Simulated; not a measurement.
TaNO (P2₁/c, No. 14) was calculated with r²SCAN+rVV10 (PAW).

Settings: plane-wave cutoff 560 eV, 8×8×8 k mesh, Fermi–Dirac smearing 0.01 eV, scalar-relativistic PAW data made under PBE.

Cell (relaxed at this level):

```
CELL_PARAMETERS angstrom
      4.95746     0.00000    -0.00132
      0.00000     5.02763     0.00000
     -0.86029     0.00000     5.10252
ATOMIC_POSITIONS crystal
  Ta 0.29321 0.45489 0.71594
  Ta 0.70679 0.54511 0.28406
  Ta 0.70679 0.95489 0.78406
  Ta 0.29321 0.04511 0.21594
  N  0.44315 0.74391 0.97960
  N  0.55685 0.25609 0.02040
  N  0.55685 0.24391 0.52040
  N  0.44315 0.75609 0.47960
  O  0.06256 0.32673 0.34592
  O  0.93744 0.67327 0.65408
  O  0.93744 0.82673 0.15408
  O  0.06256 0.17327 0.84592
```

Task: Predict the band gap.

Result: 
band gap: 2.32 eV (on the SCF k mesh)

Spin–orbit coupling is not included.

Cost on a shared machine: around 26 core-minutes (rough).

The program is a code for electronic structure.
